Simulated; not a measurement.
Calculated with an electronic-structure code (gas phase, PBE0-D4/def2-TZVP geometries, no zero-point term in ΔE). CCSD(T)/CBS is the MP2 limit (def2-TZVPP, def2-QZVPP) plus CCSD(T) − MP2 in def2-TZVPP, frozen cores. This one scheme is used for every species. DFT in def2-TZVPP. B3LYP here is the variant with VWN-RPA as its local correlation; programs differ in this. One conformer a species, not always the lowest.

Consider the substitution at a C–S bond: `CSP` + `C=C(O)C=N` → `C=C(C=N)OC` + `PS`.

```
       level  ΔE (kcal/mol)  difference from CCSD(T)/CBS
   revPBE-D4           18.9                          2.1
    B3LYP-D4           16.6                         -0.2
    BHLYP-D4           15.6                         -1.2
CAM-B3LYP-D4           15.9                         -0.9
      B2PLYP           16.8                          0.0
      revPBE           19.2                          2.4
      r2SCAN           18.7                          1.9
       B3LYP           16.8                          0.0
       BHLYP           15.6                         -1.2
HF/CBS(def2)           13.0                         -3.8
 CCSD(T)/CBS           16.8                            0
```

Largest T1 diagnostic among the species: 0.013.

Leaving LDA and LC-ωPBE aside and taking each functional with its dispersion term where it has one, the values, not all of them listed here, spread over 3.8 kcal/mol, from BHLYP-D4 to PBE-D4. LDA lies +1.1 kcal/mol from PBE without D4. From PBE to PBE0 (25 % exact exchange), in def2-TZVPP and without D4, ΔE moves by −0.8 kcal/mol.

CCSD(T)/CBS has its own doubt, a few kJ/mol and more with outer-core shells, so smaller differences from it don't rank the levels.

Wall-clock times of runs on species here (5 to 13 atoms): revPBE-D4/def2-TZVPP single point (4 runs), 0.8 to 2.8 s each; BHLYP-D4/def2-TZVPP single point (4 runs), 1.1 to 3.7 s each; PBE0-D4/def2-TZVP relaxation (4 runs), 6 to 50 s each; PBE0-D4/def2-TZVP vibrational analysis (4 runs), 20 s to 3.8 min each. They ran on 2 to 4 threads of Arm Neoverse V1 or Arm Neoverse V2. The hosts were shared with other jobs. The program was a development build.
